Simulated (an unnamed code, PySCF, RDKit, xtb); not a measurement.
**AlBNH: a search for the lowest isomer**

Only the formula AlBNH is given. Aim: find the structure of lowest free energy at 298.15 K, then its properties.

The funnel: GFN2-xTB relaxations, single points with a density functional, relaxations at PBE0-D4/def2-TZVP, harmonic vibrations, and a last energy at a higher level. All values are calculated.

7 further runs of the same task are left out: 7 set aside as unsound or not needed.

### 1 Candidates

All bonding patterns within simple valence rules are listed by program: one Lewis structure each, at most two rings and one unusual centre or charged pair. O–O, O–halogen and N–halogen bonds and N–N–N chains are not drawn. That gives 7 candidates.

| label | SMILES | spin |
| --- | --- | --- |
| c026 | [B]1=[N][AlH]1 | singlet |
| c201 | N=[B][Al] | singlet |
| c302 | N=[B][Al] | triplet |
| c419 | B=[N][Al] | singlet |
| c428 | N#[B-][AlH+] | singlet |
| c465 | B=[N][Al] | triplet |
| c519 | [bH-]1[n][Al+]1 | singlet |

Candidates are built by distance geometry, with a force field where one applies, in up to four conformers (letters a to d). 16 starts with atoms placed at random are added, to find patterns that the rules miss.

### 2 Search with GFN2-xTB

All 25 starts are relaxed the same way. One of them, c178 (atoms placed at random), in full:

Input file start.xyz:

```xyz
4
c178
Al     1.237630    -1.133630    -0.893630
B     -0.666210     1.055820     0.654020
N     -0.088250    -0.918230     1.373830
H     -0.536470     0.066030     1.208910
```

Run with:

```sh
$ xtb start.xyz --gfn 2 --opt
```

Log, shortened:

```text
* xtb version 6.7.1
[...]
          :  # basis functions                  19          :
[...]
          :  # electrons                        12          :
[...]
          :  Hamiltonian                  GFN2-xTB          :
[...]
          :  net charge                          0          :
          :  unpaired electrons                  0          :
[...]
   *** convergence criteria satisfied after 29 iterations ***
[...]
   *** GEOMETRY OPTIMIZATION CONVERGED AFTER 20 ITERATIONS ***
[...]
   *** convergence criteria satisfied after 3 iterations ***
[...]
         ::                     SUMMARY                     ::
         :::::::::::::::::::::::::::::::::::::::::::::::::::::
         :: total energy              -5.614125034111 Eh    ::
         :: gradient norm              0.000614215990 Eh/a0 ::
         :: HOMO-LUMO gap              1.649298386723 eV    ::
         ::.................................................::
         :: SCC energy                -5.683029714971 Eh    ::
         :: -> isotropic ES            0.018607937993 Eh    ::
         :: -> anisotropic ES          0.000638921432 Eh    ::
         :: -> anisotropic XC         -0.003659570989 Eh    ::
         :: -> dispersion             -0.001619355314 Eh    ::
         :: repulsion energy           0.068904680859 Eh    ::
         :: add. restraining           0.000000000000 Eh    ::
         :: total charge              -0.000000000000 e     ::
         :::::::::::::::::::::::::::::::::::::::::::::::::::::
[...]
         6        2.0000           -0.2824506              -7.6859 (HOMO)
         7                         -0.2218400              -6.0366 (LUMO)
[...]
     #   Z          covCN         q      C6AA      α(0)
     1  13 Al       1.648     0.104   202.561    34.868
     2   5 B        1.736     0.142    40.067    13.338
     3   7 N        2.455    -0.365    29.492     8.065
     4   1 H        0.860     0.119     1.631     2.000
[...]
     #   Z sym  total        # sym  WBO       # sym  WBO       # sym  WBO
 ---------------------------------------------------------------------------
     1  13 Al   1.662 --     2 B    0.952     3 N    0.695
     2   5 B    2.769 --     3 N    1.789     1 Al   0.952
     3   7 N    3.427 --     2 B    1.789     4 H    0.943     1 Al   0.695
     4   1 H    0.986 --     3 N    0.943
 ---------------------------------------------------------------------------
[...]
molecular dipole:
                 x           y           z       tot (Debye)
 q only:        0.171       0.112      -0.324
   full:       -0.173      -0.122       0.333       1.003
molecular quadrupole (traceless):
[...]
          | TOTAL ENERGY               -5.614125034111 Eh   |
          | GRADIENT NORM               0.000614215990 Eh/α |
          | HOMO-LUMO GAP               1.649298386723 eV   |
           -------------------------------------------------
[...]
```

### 3 What the search left

22 of the 25 relaxations converged; 14 ended on a minimum already found. 8 distinct structures remain:

| label | start | SMILES after | spin | energy (kcal/mol) |
| --- | --- | --- | --- | --- |
| c419a | drawn and random | B=[N][Al] | singlet | 0.0 |
| c203 | random | [B+]=[N+]=[AlH-2] | singlet | 50.2 |
| c522 | random and drawn | [B]1=[N][AlH]1 | singlet | 55.2 |
| c998 | random | [B]1[NH][Al]1 ‡ | singlet | 60.0 |
| c201a | drawn | N=[B][Al] | singlet | 60.8 |
| c428a | drawn | N#[B-][AlH+] | singlet | 71.1 |
| c302b | drawn | N=[B][Al] | triplet | 102.7 |
| c816 | random | [B][Al][NH] ‡ | singlet | 121.3 |

‡ marks the bonded skeleton alone, with all bonds drawn single: no Lewis structure was assigned that passes a check against the bond lengths.

GFN2-xTB has no spin polarisation, so it can't rank spin states and is rough for open shells.

### 4 Screening with a density functional

A choice of the minima (the low ones first, few conformers of a pattern, up to a cap) and the lowest that fell apart get a single point at r2SCAN-D4/def2-SVP on the tight-binding geometry, and one at HF/STO-3G for comparison. The lowest singlets are also tried as triplets at the same geometry (label ending in t). The first, c419a:

Input file input.yaml:

```yaml
crystal:
  periodic: [false, false, false]
  atoms:
    - {symbol: Al, position_ang: [-0.361208, -1.606567, 2.367680]}
    - {symbol: B, position_ang: [-1.079294, -1.270433, -0.589306]}
    - {symbol: "N", position_ang: [-0.782028, -1.410688, 0.635050]}
    - {symbol: H, position_ang: [-1.348478, -1.143920, -1.693847]}
basis:
  gaussian: {orbitals: def2-SVP}
total_charge: 0
hamiltonian: {xc: r2scan, dispersion: d4}
scf: {lower_state_search: off}
output: {orbitals: {seedname: orbitals}}
```

Run with:

```sh
$ dft run input.yaml --threads 1 --pin off --max-ram 2610MiB --events-out events.jsonl --progress --plain --runs-dir runs
```

Log, shortened:

```text
Warning: RAYON_NUM_THREADS=1 ignored (pool sized by the plan → 1); use --threads N
Functional definition: r2SCAN
  name "r2SCAN"
[...]
577 factors; their error is unknown
[...]
mean field -8773.90890087 eV, -322.4352049380 hartree, gradient 1.0e-6 eV, S^2 0.000000; 0 other end points of the search recorded, 0 dependent functions left out
reference -8773.90891040 eV, -322.4352052881 hartree; 13, 13 occupied and 38, 38 virtual orbitals, 577 factors
Total energy: -8773.92728033 eV, -322.4358803707 hartree
Checks for a lower state left out: stability, starts, cluster_reference, orbital_swaps, neighbouring_geometries, increment
```

It took 0.7 s on 1 thread of Intel Xeon Platinum 8488C (Sapphire Rapids), shared host.

Relative energies in kcal/mol, each column from its lowest structure that stays in one piece:

| label | SMILES | spin | GFN2-xTB | HF/STO-3G | r2SCAN-D4/def2-SVP |
| --- | --- | --- | --- | --- | --- |
| c419a | B=[N][Al] | singlet | 0.0 | 0.0 | 0.0 |
| c998 | [B]1[NH][Al]1 ‡ | singlet | 60.0 | 75.3 | 49.3 |
| c522 | [B]1=[N][AlH]1 | singlet | 55.2 | 87.0 | 52.4 |
| c419at | B=[N][Al] | triplet | – | – | 55.8 |
| c998t | [B]1[NH][Al]1 ‡ | triplet | – | – | 73.7 |
| c203 | [B+]=[N+]=[AlH-2] | singlet | 50.2 | 128.4 | 75.9 |
| c522t | [B]1=[N][AlH]1 | triplet | – | – | 94.9 |

‡ marks the bonded skeleton alone, with all bonds drawn single: no Lewis structure was assigned that passes a check against the bond lengths.

### 5 Third filter: density-functional geometries

3 candidates are relaxed at PBE0-D4/def2-TZVP (chosen among the lowest in one piece). The first, c419a:

input.yaml, as its differences from that of step 4:

```diff
@@ -8,6 +8,10 @@
 basis:
-  gaussian: {orbitals: def2-SVP}
-total_charge: 0
-hamiltonian: {xc: r2scan, dispersion: d4}
-scf: {lower_state_search: off}
-output: {orbitals: {seedname: orbitals}}
+  gaussian:
+    orbitals: def2-TZVP
+hamiltonian:
+  xc: pbe0
+  dispersion: d4
+scf:
+  lower_state_search: off
+relax:
+  f_tol: 0.003
```

Run with:

```sh
$ dft run input.yaml --threads 1 --pin off --max-ram 2610MiB --events-out events.jsonl --progress --plain --runs-dir runs
```

Log, shortened:

```text
Warning: RAYON_NUM_THREADS=1 ignored (pool sized by the plan → 1); use --threads N
[...]
Functional definition: PBE0
  name "PBE0"
[...]
647 factors; their error is unknown
[...]
mean field -8774.95852021 eV, -322.4737777372 hartree, gradient 9.0e-7 eV, S^2 0.000000; 0 other end points of the search recorded, 0 dependent functions left out
[...]
reference -8774.95854750 eV, -322.4737787400 hartree; 13, 13 occupied and 92, 92 virtual orbitals, 647 factors
relax step   1: F+E_penalty+E_count = -8775.03170225 eV  Δ(F+E_penalty+E_count) = +0.000e0 eV  max|allowed force component| = 1.581e0 eV/Å  Δτ_max = 0.0000 Å  (14 SCF iters, accepted)
[...]
relax step   4: F+E_penalty+E_count = -8775.04828698 eV  Δ(F+E_penalty+E_count) = -1.566e-5 eV  max|allowed force component| = 5.914e-3 eV/Å  Δτ_max = 0.0008 Å  (12 SCF iters, accepted)
[...]
relax step   5: F+E_penalty+E_count = -8775.04828805 eV  Δ(F+E_penalty+E_count) = -1.071e-6 eV  max|allowed force component| = 8.187e-4 eV/Å  Δτ_max = 0.0002 Å  (9 SCF iters, accepted)
Total energy: -8775.04831537 eV, -322.4770776486 hartree
Atom 0 at    -0.359657    -1.607380     2.373824 Å, force     0.000016    -0.000168    -0.000066 eV/Å
Atom 1 at    -1.076941    -1.271610    -0.578517 Å, force    -0.000819    -0.000366     0.000086 eV/Å
Atom 2 at    -0.781797    -1.410613     0.635868 Å, force     0.000346     0.000478    -0.000013 eV/Å
Atom 3 at    -1.352614    -1.142005    -1.711597 Å, force     0.000457     0.000055    -0.000006 eV/Å
Dipole moment:    -0.071640     0.033757    -0.294791 e Å
Checks for a lower state left out: stability, starts, cluster_reference, orbital_swaps, neighbouring_geometries, increment
```

Wall time 5.7 s (1 thread of Intel Xeon Platinum 8488C (Sapphire Rapids), shared host).

Energy change by step (eV): 0.0000, -0.0156, -0.0166, -0.0166, -0.0166.

After the run. Bond lengths: Al1–N3 1.799 Å, B2–N3 1.257 Å, B2–H4 1.173 Å. Angles: Al1–N3–B2 179.9°, N3–B2–H4 180.0°.

### 6 After refinement

| label | spin | r2SCAN-D4/def2-SVP (kcal/mol) | PBE0-D4/def2-TZVP, relaxed (kcal/mol) | time | note |
| --- | --- | --- | --- | --- | --- |
| c419a | singlet | 0.0 | 0.0 | 5.7 s |  |
| c998 | singlet | 49.3 | 36.0 | 28 s | rearranged to N=[B][Al] |
| c522 | singlet | 52.4 | 54.3 | 7.5 s |  |

c419a: Bond lengths: Al1–N3 1.799 Å, B2–N3 1.257 Å, B2–H4 1.173 Å. Angles: Al1–N3–B2 179.9°, N3–B2–H4 180.0°.

c998: Bond lengths: Al1–B2 2.199 Å, B2–N3 1.246 Å, N3–H4 0.993 Å. Angles: Al1–B2–N3 180.0°, B2–N3–H4 179.9°.

c522: Bond lengths: Al1–B2 1.988 Å, Al1–N3 1.782 Å, B2–N3 1.299 Å, Al1–H4 1.569 Å. Angles: Al1–B2–N3 61.5°, B2–Al1–N3 39.8°, Al1–N3–B2 78.7°, B2–Al1–H4 168.9°, N3–Al1–H4 151.2°.

### 7 Are they minima? Harmonic frequencies

The lowest few in one piece go on as finalists. Harmonic vibrations at PBE0-D4/def2-TZVP test each finalist and give the zero-point energy and the thermal terms. The first, c419a:

Input file input.yaml:

```yaml
crystal:
  periodic: [false, false, false]
  atoms:
    - symbol: Al
      position_ang: [0.000000, 0.000000, -2.271510]
    - symbol: B
      position_ang: [0.000000, 0.000000, 0.785213]
    - symbol: "N"
      position_ang: [0.000000, 0.000000, -0.472230]
    - symbol: H
      position_ang: [0.000000, 0.000000, 1.958526]
basis:
  gaussian:
    orbitals: def2-TZVP
hamiltonian:
  xc: {name: PBE0}
  dispersion: d4
scf:
  lower_state_search: "off"
phonons: {}
```

Run with:

```sh
$ dft run input.yaml --threads 1 --pin off --max-ram 2610MiB --events-out events.jsonl --progress --plain --runs-dir runs
```

Log, shortened:

```text
Warning: RAYON_NUM_THREADS=1 ignored (pool sized by the plan → 1); use --threads N
[... 2 set-up lines as earlier in the session ...]
[...]
647 factors; their error is unknown
[...]
mean field -8774.97516003 eV, -322.4743892392 hartree, gradient 1.0e-6 eV, S^2 0.000000; 0 other end points of the search recorded, 0 dependent functions left out
[...]
reference -8774.97518735 eV, -322.4743902433 hartree; 13, 13 occupied and 92, 92 virtual orbitals, 647 factors
[...]
647 factors; their error is unknown
mean field -8774.97515978 eV, -322.4743892301 hartree, gradient 7.3e-7 eV, S^2 0.000000; 0 other end points of the search recorded, 0 dependent functions left out
[...]
reference -8774.97518710 eV, -322.4743902342 hartree; 13, 13 occupied and 92, 92 virtual orbitals, 647 factors
[...]
647 factors; their error is unknown
[...]
647 factors; their error is unknown
[...]
mean field -8774.97506960 eV, -322.4743859162 hartree, gradient 8.4e-7 eV, S^2 0.000000; 0 other end points of the search recorded, 0 dependent functions left out
[...]
reference -8774.97509692 eV, -322.4743869202 hartree; 13, 13 occupied and 92, 92 virtual orbitals, 647 factors
Total energy: -8775.04831563 eV, -322.4770776580 hartree
Atom 0 at     0.000000     0.000000    -2.271510 Å, force     0.000000     0.000000     0.000027 eV/Å
Atom 1 at     0.000000     0.000000     0.785213 Å, force     0.000000     0.000000     0.000029 eV/Å
Atom 2 at     0.000000     0.000000    -0.472230 Å, force    -0.000000    -0.000000     0.000025 eV/Å
Atom 3 at     0.000000     0.000000     1.958526 Å, force    -0.000000    -0.000000    -0.000081 eV/Å
Dipole moment:     0.000000     0.000000     0.305245 e Å
Vibrations: 108.39 108.39 626.22 763.66 763.66 1831.80 2869.49 cm⁻¹, zero-point energy 0.438384 eV
Checks for a lower state left out: stability, starts, cluster_reference, orbital_swaps, neighbouring_geometries, increment
```

It took 25 s on 1 thread of Intel Xeon Platinum 8488C (Sapphire Rapids), shared host.

### 8 Thermal terms of the finalists

At 298.15 K and 1 atm, ideal gas, rigid rotor and harmonic oscillator:

| label | SMILES | spin | point group | lowest mode (cm⁻¹) | zero-point (kcal/mol) | G − E (kcal/mol) |
| --- | --- | --- | --- | --- | --- | --- |
| c419a | B=[N][Al] | singlet | C∞v | 108 | 10.1 | -5.0 |
| c998 | N=[B][Al] | singlet | C∞v | 159 | 10.7 | -4.4 |
| c522 | [B]1=[N][AlH]1 | singlet | Cs | 446 | 8.3 | -7.2 |

### 9 The final energy

Single points at CCSD(T)/def2-TZVPP on the refined geometries decide the order.

c419a, CCSD(T)/def2-TZVPP:

input.yaml, as its differences from that of step 7:

```diff
@@ -13,8 +13,5 @@
   gaussian:
-    orbitals: def2-TZVP
-hamiltonian:
-  xc: {name: PBE0}
-  dispersion: d4
-scf:
-  lower_state_search: "off"
-phonons: {}
+    orbitals: def2-TZVPP
+correlation:
+  method: ccsd_t
+  frozen_orbitals: {Al: 5, H: 0, B: 1, "N": 1}
```

Run with:

```sh
$ dft run input.yaml --threads 1 --pin off --max-ram 2610MiB --events-out events.jsonl --progress --plain --runs-dir runs
```

Log, shortened:

```text
Warning: RAYON_NUM_THREADS=1 ignored (pool sized by the plan → 1); use --threads N
Functional definition: HF
  name "HF"
[...]
728 factors; integrals over basis functions are off by at most 1.1e-3 eV
[...]
mean field -8754.10634782 eV, -321.7074745361 hartree, gradient 2.2e-6 eV, S^2 0.000000; 2 other end points of the search recorded, 0 dependent functions left out
7 core orbitals not correlated: weight in the atoms' cores, before any rotation towards them, 1.000 or more for the frozen orbitals, at most 0.000 for the correlated occupied ones
reference -8754.10634782 eV, -321.7074745361 hartree; 6, 6 occupied and 105, 105 virtual orbitals, 728 factors
second order -9.27650171 eV of doubles, -0.00000000 eV of singles
cycle   1  -9.31769939 eV  change   -4.1e-2 eV  update   9.6e-2
[...]
cycle  10  -9.74830651 eV  change    7.9e-6 eV  update   4.6e-6
perturbative correction -0.48233732 eV, -0.0177255695 hartree
Total energy: -8764.33699165 eV, -322.0834437623 hartree
```

It took 4.8 s on 1 thread of Intel Xeon Platinum 8488C (Sapphire Rapids), shared host; peak memory 0.4 GiB.

### 10 c998 at CCSD(T)/def2-TZVPP

Input file input.yaml:

```yaml
crystal:
  periodic: [false, false, false]
  atoms:
    - {symbol: Al, position_ang: [0.000000, 0.000000, -2.520406]}
    - {symbol: B, position_ang: [0.000000, 0.000000, -0.321498]}
    - {symbol: N, position_ang: [0.000000, 0.000000, 0.924275]}
    - {symbol: H, position_ang: [0.000000, 0.000000, 1.917628]}
basis:
  gaussian: {orbitals: def2-TZVPP}
correlation: {method: ccsd_t, frozen_orbitals: {Al: 5, H: 0, B: 1, "N": 1}}
total_charge: 0
```

Run with:

```sh
$ dft run input.yaml --threads 1 --pin off --max-ram 2610MiB --events-out events.jsonl --progress --plain --runs-dir runs
```

Log, shortened:

```text
Warning: RAYON_NUM_THREADS=1 ignored (pool sized by the plan → 1); use --threads N
[... 2 set-up lines as earlier in the session ...]
[...]
732 factors; integrals over basis functions are off by at most 1.0e-3 eV
[...]
mean field -8752.34856086 eV, -321.6428770565 hartree, gradient 4.7e-6 eV, S^2 0.000000; 0 other end points of the search recorded, 0 dependent functions left out; unrestricted orbitals would lower it
7 core orbitals not correlated: weight in the atoms' cores, before any rotation towards them, 1.000 or more for the frozen orbitals, at most 0.000 for the correlated occupied ones
reference -8752.34856086 eV, -321.6428770565 hartree; 6, 6 occupied and 105, 105 virtual orbitals, 732 factors
second order -9.37523069 eV of doubles, -0.00000000 eV of singles
cycle   1  -9.48769866 eV  change   -1.1e-1 eV  update   1.0e-1
[...]
cycle  10  -9.94829439 eV  change   -3.0e-6 eV  update   1.4e-5
perturbative correction -0.49140784 eV, -0.0180589049 hartree
Total energy: -8762.78826308 eV, -322.0265290369 hartree
```

It took 4.2 s on 1 thread of Intel Xeon Platinum 8488C (Sapphire Rapids), shared host; peak memory 0.39 GiB.

For c998, c522 the log finds that unrestricted Hartree-Fock orbitals lie lower, a sign to watch the closed-shell reference there.

### 11 Putting it together

Energies in kcal/mol from c419a; G adds the thermal terms to the CCSD(T)/def2-TZVPP energy.

| label | SMILES | spin | PBE0-D4/def2-TZVP | HF/def2-TZVPP | MP2/def2-TZVPP | CCSD(T)/def2-TZVPP | G | share at equilibrium | T1 |
| --- | --- | --- | --- | --- | --- | --- | --- | --- | --- |
| c419a | B=[N][Al] | singlet | 0.0 | 0.0 | 0.0 | 0.0 | 0.0 | 100.0 % | 0.017 |
| c998 | N=[B][Al] | singlet | 36.0 | 40.5 | 38.3 | 35.7 | 36.2 | < 0.1 % | 0.019 |
| c522 | [B]1=[N][AlH]1 | singlet | 54.3 | 64.3 | 52.0 | 53.1 | 50.8 | < 0.1 % | 0.021 |

Lowest found: c419a, `B=[N][Al]`, a singlet of point group C∞v. Bond lengths: Al1–N3 1.799 Å, B2–N3 1.257 Å, B2–H4 1.173 Å. Angles: Al1–N3–B2 180.0°, N3–B2–H4 180.0°.

```xyz
4

Al    0.0000    0.0000   -2.2715
B     0.0000    0.0000    0.7852
N     0.0000    0.0000   -0.4722
H     0.0000    0.0000    1.9585
```

### 12 Density, orbitals and dipole (PBE0/def2-TZVPD)

Input file input.yaml:

```yaml
crystal:
  periodic: [false, false, false]
  atoms:
    - {symbol: Al, position_ang: [0.000000, 0.000000, -2.271510]}
    - {symbol: B, position_ang: [0.000000, 0.000000, 0.785213]}
    - {symbol: N, position_ang: [0.000000, 0.000000, -0.472230]}
    - {symbol: H, position_ang: [0.000000, 0.000000, 1.958526]}
basis:
  gaussian: {orbitals: def2-TZVPD}
hamiltonian: {xc: pbe0}
output: {forces: true, orbitals: {seedname: orbitals}}
```

Run with:

```sh
$ dft run input.yaml --threads 1 --pin off --max-ram 2610MiB --events-out events.jsonl --progress --plain --runs-dir runs
```

Log, shortened:

```text
Warning: RAYON_NUM_THREADS=1 ignored (pool sized by the plan → 1); use --threads N
[... 2 set-up lines as earlier in the session ...]
[...]
689 factors; their error is unknown
[...]
mean field -8774.98426069 eV, -322.4747236824 hartree, gradient 1.9e-5 eV, S^2 0.000000; 0 other end points of the search recorded, 0 dependent functions left out
[...]
reference -8774.98428766 eV, -322.4747246735 hartree; 13, 13 occupied and 113, 113 virtual orbitals, 689 factors
Total energy: -8774.98428766 eV, -322.4747246735 hartree
Atom 0 at     0.000000     0.000000    -2.271510 Å, force     0.000000     0.000000    -0.003514 eV/Å
Atom 1 at     0.000000     0.000000     0.785213 Å, force     0.000000    -0.000000     0.002108 eV/Å
Atom 2 at     0.000000     0.000000    -0.472230 Å, force    -0.000000    -0.000000    -0.005080 eV/Å
Atom 3 at     0.000000     0.000000     1.958526 Å, force     0.000000     0.000000     0.006487 eV/Å
Dipole moment:     0.000000     0.000000     0.303985 e Å
```

It took 2.5 s on 1 thread of Intel Xeon Platinum 8488C (Sapphire Rapids), shared host.

[end of part 1 of 2]
